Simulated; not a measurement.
Program: an electronic-structure code.

The input (input.yaml):

```yaml
crystal:
  periodic: [false, false, false]
  atoms:
    - { symbol: Si, position_ang: [0.00029, 0.0, -0.030659] }
    - { symbol: F, position_ang: [0.000102, 0.0, 1.610959] }
    - { symbol: H, position_ang: [1.417307, 0.0, -0.482798] }
    - { symbol: H, position_ang: [-0.70815, 1.227116, -0.483051] }
    - { symbol: H, position_ang: [-0.70815, -1.227116, -0.483051] }
basis:
  gaussian: { orbitals: def2-SVPD }
hamiltonian:
  xc: pbe0
  dispersion: d4
md:
  timestep: 0.5
  n_steps: 25
  ensemble: nve
  temperature: 500.0
  initial_velocities: maxwell_boltzmann
  seed: 450524
  temperature_schedule: [{ n_steps: 10, end_temperature: 100.0 }]
```

Command:

```bash
$ dft run input.yaml --threads 2 --pin off --max-ram 3072MiB --backend cpu --events-out ev --progress --plain --runs-dir out
```

Question: What happens when this is run?

Answer: The program refused the input.

```
Error: invalid value for `md.temperature_schedule`: only applies to ensemble: nvt_langevin, nvt_nose_hoover or npt_langevin, whose set-point it moves — drop it or switch ensemble
```

The PBE0-D4/def2-SVPD dynamics run behind this (5 atoms in its input) lasted 0.04 s of wall time on 2 threads of Arm Neoverse N1. The host was shared with other jobs. The program was a development build.
